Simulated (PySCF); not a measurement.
## Partners of fluoroform

Gas-phase complexes of fluoroform, each in one structure from a short search with a few starts, optimised by PBE0-D3(BJ)/def2-SVPD or PBE0-D3(BJ)/def2-TZVPD; other ways of binding may lie lower. Energies in kcal/mol, wB97M-D3(BJ)/def2-TZVPD, counterpoise-corrected (PySCF): interaction is complex less parts frozen as they stand in it, binding adds what it costs to deform them. Contacts are written partner···fluoroform; electrostatic, Pauli and orbital are terms of the uncorrected same energy, whose rest is dispersion or correlation.

Frequency runs check only 8 of the 9 structures; an imaginary mode is left, so that the point isn't a minimum, in the complex with water (19i cm⁻¹).

Problem. Order these partners of fluoroform by binding energy, strongest first: fluoride, ammonia, hydrogen cyanide, phosphine, hydrogen sulfide, cyanide, carbon monoxide, bromide, water.

Solution. fluoride (-26.3), cyanide (-14.1), bromide (-13.1), ammonia (-4.2), water (-3.3), hydrogen cyanide (-3.0), hydrogen sulfide (-2.1), phosphine (-1.7), carbon monoxide (-1.2).
| partner | contact | distance (Å) | binding | interaction | electrostatic | Pauli | orbital |
| --- | --- | --- | --- | --- | --- | --- | --- |
| fluoride | F···H | 1.47 | -26.3 | -30.7 | -48.1 | 48.0 | -30.1 |
| cyanide | C···H | 2.03 | -14.1 | -15.1 | -23.8 | 20.0 | -10.9 |
| bromide | Br···H | 2.41 | -13.1 | -13.6 | -18.1 | 12.4 | -7.3 |
| ammonia | N···H | 2.23 | -4.2 | -4.2 | -7.5 | 6.2 | -2.4 |
| water | O···H | 2.16 | -3.3 | -3.3 | -5.3 | 4.0 | -1.6 |
| hydrogen cyanide | N···H | 2.33 | -3.0 | -3.0 | -4.4 | 3.1 | -1.2 |
| hydrogen sulfide | S···H | 2.89 | -2.1 | -2.1 | -3.3 | 2.9 | -0.9 |
| phosphine | P···H | 3.09 | -1.7 | -1.6 | -2.4 | 2.2 | -0.6 |
| carbon monoxide | C···H | 2.87 | -1.2 | -1.2 | -1.6 | 1.4 | -0.4 |

Cost: 17 timed runs behind this (inputs of 6 to 9 atoms) took 21 s to 10 min of wall time each (median 76 s), on one thread of various AMD EPYC, Arm Neoverse and Intel Xeon processors. The hosts were shared, so the times are rough.
